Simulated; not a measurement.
Input file for the program: R-SVWN5/def2-TZVPPD on ethylamine (SMILES CCN) with ghost functions. Files ending in .json are basis or fitting sets from the Basis Set Exchange.

Input:
```yaml
crystal:
  periodic: [false, false, false]
  atoms:
    - {symbol: C, position_ang: [-0.10145587, -1.26816376, 0.12050989]}
    - {symbol: C, position_ang: [0.51858702, 0.11875551, 0.17464902]}
    - {symbol: N, position_ang: [-0.22630885, 0.97907183, 1.09947903]}
    - {symbol: H, position_ang: [0.45784903, -1.91651162, -0.55588580]}
    - {symbol: H, position_ang: [-0.10804700, -1.72614843, 1.11011052]}
    - {symbol: H, position_ang: [-1.13235719, -1.22134083, -0.24107425]}
    - {symbol: H, position_ang: [0.57579304, 0.53190469, -0.84224428]}
    - {symbol: H, position_ang: [1.54264839, 0.04593266, 0.54787486]}
    - {symbol: H, position_ang: [0.16021103, 1.91573653, 1.11588267]}
    - {symbol: H, position_ang: [-1.19440730, 1.06418942, 0.80918744]}
basis:
  gaussian:
    orbitals: def2-TZVPPD.json
    ghost_atoms:
      - {symbol: O, position_ang: [0.97467883, -0.52709718, 3.48865371]}
      - {symbol: C, position_ang: [-0.00038300, 0.04516790, 3.75257664]}
      - {symbol: O, position_ang: [-0.96591481, 0.58949927, 4.09492083]}
hamiltonian:
  xc: {name: SVWN5}
scf: {lower_state_search: off}
```

Output:

```
Functional definition: SVWN5
[...]
these checks for a lower state are left out or cut short: stability, starts, cluster_reference, orbital_swaps, neighbouring_geometries, increment
integrals: 0.32 GiB planned
1460 factors; their error is unknown
mean field: 1.52 GiB planned
mean field evaluation 1: about -3631.0184 eV, gradient 8.4e1 eV
mean field evaluation 2: about -3577.8054 eV, gradient 1.6e2 eV
mean field evaluation 4: about -3645.8954 eV, gradient 1.7e1 eV
mean field evaluation 8: about -3646.5138 eV, gradient 3.3e-1 eV
mean field evaluation 16: about -3646.4818 eV, gradient 1.1e-4 eV
mean field -3646.48180073 eV, -134.0057345028 hartree, gradient 1.2e-6 eV, S^2 0.000000; 0 other end points of the search recorded, 0 dependent functions left out
reference -3646.48185042 eV, -134.0057363288 hartree; 13, 13 occupied and 334, 334 virtual orbitals, 1460 factors
Total energy: -3646.48185042 eV, -134.0057363288 hartree
Checks for a lower state left out: stability, starts, cluster_reference, orbital_swaps, neighbouring_geometries, increment
```

The run converged.

Cost: around 4 core-seconds (rough).
